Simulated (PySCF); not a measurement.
# How the method moves the HOMO and LUMO of `C/C=C\C(F)F`

Species: C4H6F2.
Structure used (PBE0-D3(BJ)/def2-SVP), in Å, numbered top down from 1:
```xyz
12
C4H6F2 angstrom
C      1.6001   -0.2441    0.0219
C      0.5930    0.7796   -0.3816
C     -0.7349    0.6970   -0.2589
C     -1.4749   -0.4593    0.3405
F     -1.1281   -1.6345   -0.2466
F     -2.8038   -0.2884    0.1620
H      1.1500   -1.1315    0.4841
H      2.1722   -0.5827   -0.8577
H      2.3336    0.1907    0.7206
H      0.9954    1.6950   -0.8315
H     -1.3726    1.5228   -0.5873
H     -1.2943   -0.5735    1.4260
```

Basis pcSseg-2 throughout (PySCF), one geometry. Geometry: PBE0-D3(BJ)/def2-SVP, one conformer, isolated molecule.

Q: How do the orbital energies, the gap and the dipole change with the method?

A: 
```json
{"method": "BLYP", "kind": "GGA", "HOMO (eV)": "-6.53", "LUMO (eV)": "-1.31", "gap (eV)": "5.22", "μ (D)": "2.47", "SCF cycles": "16"}
{"method": "B97-D", "kind": "GGA", "HOMO (eV)": "-6.61", "LUMO (eV)": "-1.32", "gap (eV)": "5.29", "μ (D)": "2.44", "SCF cycles": "15"}
{"method": "OPBE", "kind": "GGA", "HOMO (eV)": "-6.62", "LUMO (eV)": "-1.31", "gap (eV)": "5.32", "μ (D)": "2.35", "SCF cycles": "15"}
{"method": "PBE", "kind": "GGA", "HOMO (eV)": "-6.67", "LUMO (eV)": "-1.43", "gap (eV)": "5.24", "μ (D)": "2.44", "SCF cycles": "16"}
{"method": "KT2", "kind": "GGA", "HOMO (eV)": "-6.69", "LUMO (eV)": "-1.42", "gap (eV)": "5.26", "μ (D)": "2.49", "SCF cycles": "16"}
{"method": "KT3", "kind": "GGA", "HOMO (eV)": "-6.69", "LUMO (eV)": "-1.40", "gap (eV)": "5.29", "μ (D)": "2.44", "SCF cycles": "16"}
{"method": "BP86", "kind": "GGA", "HOMO (eV)": "-6.76", "LUMO (eV)": "-1.50", "gap (eV)": "5.26", "μ (D)": "2.45", "SCF cycles": "17"}
{"method": "LDA", "kind": "LDA", "HOMO (eV)": "-6.85", "LUMO (eV)": "-1.67", "gap (eV)": "5.18", "μ (D)": "2.55", "SCF cycles": "15"}
{"method": "B3LYP", "kind": "global hybrid", "HOMO (eV)": "-7.61", "LUMO (eV)": "-0.67", "gap (eV)": "6.93", "μ (D)": "2.58", "SCF cycles": "13"}
{"method": "HF", "kind": "Hartree–Fock", "HOMO (eV)": "-10.29", "LUMO (eV)": "2.54", "gap (eV)": "12.83", "μ (D)": "2.82", "SCF cycles": "10"}
```

The HOMO spans 3.76 eV, from BLYP down to HF, and the gap runs from 5.18 eV (LDA) to 12.83 eV (HF). Over the methods BLYP (0 %), B97-D (0 %), OPBE (0 %), PBE (0 %), KT2 (0 %), KT3 (0 %), BP86 (0 %), LDA (0 %), B3LYP (20 %), HF (100 %), a straight line through the gap against the share of exact exchange rises by 0.76 eV for each 10 % (correlation coefficient 1.000). The dipole ranges from 2.35 D (OPBE) to 2.82 D (HF). This basis has no diffuse functions.

Timing: 10 timed runs behind this (inputs of 12 atoms) took 30 to 82 s of wall time each (median 77 s), on one thread of Arm Neoverse N1. For example: HF/pcSseg-2 NMR shielding, 30 s; LDA/pcSseg-2 NMR shielding, 62 s; OPBE/pcSseg-2 NMR shielding, 76 s; PBE/pcSseg-2 NMR shielding, 77 s; KT2/pcSseg-2 NMR shielding, 79 s; BP86/pcSseg-2 NMR shielding, 82 s. This isn't a like-for-like benchmark. The hosts were shared with other jobs.
